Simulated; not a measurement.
Molecule: C3H12OSi2, charge 0, multiplicity 1. SMILES: C[Si](C)(C)O[SiH3]
Structure (B3LYP-D3(BJ)/def2-TZVP minimum search):
```
Si
O 1 1.6538
Si 2 1.6303 1 145.87
H 3 1.4795 2 108.80 1 -179.17
H 3 1.4838 4 109.16 2 120.85
H 3 1.4838 4 109.16 5 118.29
C 1 1.8663 2 107.07 3 178.67
H 7 1.0921 1 110.97 2 59.94
H 7 1.0921 8 107.88 1 121.75
H 7 1.0927 8 107.92 9 116.36
C 1 1.8706 2 108.73 3 -61.42
H 11 1.0922 1 111.06 2 -59.28
H 11 1.0926 12 107.80 1 -122.10
H 11 1.0928 12 107.84 13 -116.00
C 1 1.8707 2 108.74 3 58.76
H 15 1.0922 1 111.06 2 59.17
H 15 1.0926 16 107.80 1 122.10
H 15 1.0927 16 107.84 17 115.99
```


Quantity: enthalpy of formation at 298 K (from the atomisation energy, B3LYP-D3(BJ)/def2-TZVP harmonic zero-point and thermal terms from the program, and the atoms' enthalpies of formation in the G2/97 table, which holds older values for B and Si; no spin-orbit terms, and no core term in the frozen-core levels), in kcal/mol. Valence correlation only, unless marked. UHF or UKS for open shells. No spin-orbit coupling. Non-relativistic unless marked X2C. The coupled-cluster limit lacks core correlation, which all-electron functionals hold. CBS marks a two-point X^-3 extrapolation of the correlation energy; Hartree-Fock from the larger set.

```
level                            program  enthalpy of formation at 298 K (kcal/mol)
------------------------  --------------  -----------------------------------------
HF/6-31G                         unnamed                                      366.2
revPBE-D4/def2-TZVPD     unnamed + dftd4                                     -106.5
r2SCAN-D3(BJ)/def2-TZVPD  unnamed + dftd3                                     -133.0
r2SCAN0-D4/def2-TZVPD    unnamed + dftd4                                     -119.6
HSE06-D3(BJ)/def2-TZVPD  unnamed + dftd3                                     -124.7
HSE06/def2-TZVPD                 unnamed                                     -117.5
CAM-B3LYP-D4/def2-TZVPD  unnamed + dftd4                                     -138.8
```

Estimate the value at CCSD(T)/CBS(cc-pV(T+d)Z,cc-pV(Q+d)Z) as computed with an electronic-structure code.

-136.1 kcal/mol, so CAM-B3LYP-D4/def2-TZVPD differs from it by -2.7 kcal/mol.
